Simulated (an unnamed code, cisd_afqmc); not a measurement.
System: C2H3Cl, charge 0, singlet. C2H3Cl (SMILES ClC=C).
B3LYP-D3(BJ)/def2-TZVP minimum from the unnamed code:
```
C
C 1 1.3205
H 1 1.0805 2 123.94
H 2 1.0811 1 122.25 3 180.00
H 2 1.0820 4 118.23 1 180.00
Cl 1 1.7376 3 112.62 2 180.00
```
Charge 0, spin multiplicity 1.

Atomisation energy term by term, kcal/mol (programs: unnamed code, cisd_afqmc). UHF or UKS for unpaired electrons; spin-orbit terms are left out. Cores are frozen in correlated methods. Rows without X2C or -DK are non-relativistic. AFQMC is phaseless with a CISD trial state; ± is one standard error, without the phaseless bias. Outlying blocks are dropped, and bars are widened where a walk drifts. Over all cases where full CI ran beside it in this data, AFQMC minus full CI had a median of +0.1 mEh and passed +0.4 mEh in a tenth of the cases. CBS(X,Y): correlation extrapolated as X^-3, Hartree-Fock from the larger set (Q,5: extrapolated as (X+1)exp(-9√X)). A bracket is a step between two methods taken in the basis named. 'core' is core correlation in cc-pwCVTZ (1s frozen past Ne), 'X2C' scalar relativity in cc-pVTZ-DK, both at CCSD(T). For partners of very few electrons the exact lower level stands in for a higher one.

```csv
term,basis,kcal/mol
Hartree-Fock,"CBS(cc-pV(Q+d)Z,cc-pV(5+d)Z)",399.12
CCSD correlation,"CBS(cc-pV(Q+d)Z,cc-pV(5+d)Z)",132.38
(T),"CBS(cc-pV(Q+d)Z,cc-pV(5+d)Z)",10.60
CCSDT(Q) - CCSD(T),cc-pV(D+d)Z,0.48
core correlation,cc-pwCVTZ,2.45
scalar relativity,"X2C, cc-pVTZ-DK",-0.54
minus zero-point energy,"B3LYP-D3(BJ)/def2-TZVP, harmonic",-26.72
sum: D0,,517.8
```

The step beyond CCSD(T) by other levels: AFQMC/CISD in cc-pV(D+d)Z 0.34 ± 0.28 kcal/mol.
